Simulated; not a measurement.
**Smallest direct gap on the k points sampled of HfO₂ (P2₁/c, No. 14) at several levels of theory**

No measured value is used here.

| level (code) | value (eV) | cell (Å³/atom) |
|---|---|---|
| LDA+SOC | 4.04 | 11.53 |
| PBE+SOC | 4.23 | 11.53 |
| PBE-D3(BJ) | 4.13 | 11.63 |
| r²SCAN | 4.67 | 11.53 |
| r²SCAN+rVV10 | 4.67 | 11.42 |
| dielectric-dependent PBEsol hybrid | 5.91 | 11.74 |
| HSE06 | 5.81 | 11.56 |
| PBE0 | 6.62 | 11.53 |
| Hartree–Fock | 14.58 | 11.53 |

At these levels the smallest gap is indirect and lower: LDA+SOC 3.96, PBE+SOC 4.15, PBE-D3(BJ) 4.04, r²SCAN 4.59, r²SCAN+rVV10 4.59, dielectric-dependent PBEsol hybrid 5.85, HSE06 5.72, PBE0 6.53, Hartree–Fock 14.49 eV. Computed values are for a static lattice. Spin–orbit coupling is included only where a level's name says +SOC; with heavier elements it mostly lowers gaps and can invert bands.  The dielectric-dependent PBEsol hybrid took an exact-exchange fraction of 0.204 (1/ε∞ as computed). PBE-D3(BJ), r²SCAN, r²SCAN+rVV10, HSE06: the relaxation could not lower the start's symmetry, so the cell can be a saddle point above a distorted one. Values are at a fixed cell, not relaxed at this level and not confirmed as the measured one; PBE-D3(BJ) at the level's own equilibrium cell; r²SCAN at the level's own equilibrium cell; r²SCAN+rVV10 at the level's own relaxed cell; HSE06 at the level's own equilibrium cell. Cutoffs and k meshes differ between the levels. The program's density-functional and Hartree–Fock values are scalar-relativistic unless marked +SOC, with PAW data made under PBE.

The program is a code for electronic structure.
